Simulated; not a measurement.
A run for the program: R-CCSD(T)/aug-cc-pV(D+d)Z on SiH4 (SMILES [SiH4]) with ghost functions, monomers drawn apart or pushed together. Files ending in .json are basis or fitting sets from the Basis Set Exchange.

Input:
```yaml
crystal:
  periodic: [false, false, false]
  atoms:
    - {symbol: Si, position_ang: [-0.30072707, -0.26003036, 3.77693047]}
    - {symbol: H, position_ang: [-0.43750867, 1.20958668, 3.85744242]}
    - {symbol: H, position_ang: [-1.28185680, -0.80744296, 2.81416856]}
    - {symbol: H, position_ang: [-0.53845805, -0.85639737, 5.11172746]}
    - {symbol: H, position_ang: [1.06780479, -0.60961898, 3.33037149]}
basis:
  gaussian:
    orbitals: aug-cc-pV_D+d_Z.json
    ghost_atoms:
      - {symbol: Cl, position_ang: [0.62551507, 1.13809305, -0.22468063]}
      - {symbol: H, position_ang: [1.11864222, -0.03363166, -0.05764518]}
magnetization: {spin_polarized: false}
correlation: {method: ccsd_t, electrons: outside_noble_gas}
scf: {lower_state_search: off}
```

The log:

```
WARN dft: RAYON_NUM_THREADS=2 ignored (pool sized by the plan → 2); use --threads N
Functional definition: HF
these checks for a lower state are left out or cut short: stability, starts, cluster_reference, orbital_swaps, neighbouring_geometries, increment
integrals: 0.15 GiB planned
948 factors; integrals over basis functions are off by at most 7.9e-4 eV
mean field: 0.19 GiB planned
mean field evaluation 1: about -7924.6885 eV, gradient 9.7e0 eV
mean field evaluation 2: about -7924.6878 eV, gradient 9.7e0 eV
mean field evaluation 4: about -7925.3258 eV, gradient 3.2e-1 eV
mean field evaluation 8: about -7925.3265 eV, gradient 1.1e-5 eV
mean field -7925.32648448 eV, -291.2503763253 hartree, gradient 8.0e-7 eV, S^2 0.000000; 0 other end points of the search recorded, 0 dependent functions left out
5 core orbitals not correlated
reference -7925.32648448 eV, -291.2503763253 hartree; 4, 4 occupied and 100, 100 virtual orbitals, 948 factors
second order -3.30909670 eV of doubles, -0.00000000 eV of singles
coupled cluster: 0.44 GiB planned
cycle   1  -3.95016763 eV  change   -6.4e-1 eV  update   5.6e-2
cycle   2  -4.17497426 eV  change   -2.2e-1 eV  update   1.9e-2
cycle   3  -4.17890895 eV  change   -3.9e-3 eV  update   4.2e-3
cycle   4  -4.17777930 eV  change    1.1e-3 eV  update   1.4e-3
cycle   5  -4.17758264 eV  change    2.0e-4 eV  update   4.0e-4
cycle   6  -4.17753932 eV  change    4.3e-5 eV  update   8.4e-5
cycle   7  -4.17754337 eV  change   -4.1e-6 eV  update   2.4e-5
cycle   8  -4.17754834 eV  change   -5.0e-6 eV  update   6.6e-6
perturbative correction -0.07890432 eV, -0.0028996803 hartree
Total energy: -7929.58293714 eV, -291.4067980755 hartree
Checks for a lower state left out: stability, starts, cluster_reference, orbital_swaps, neighbouring_geometries, increment
```

The run converged.

Cost: about 5 core-seconds (a rough figure).
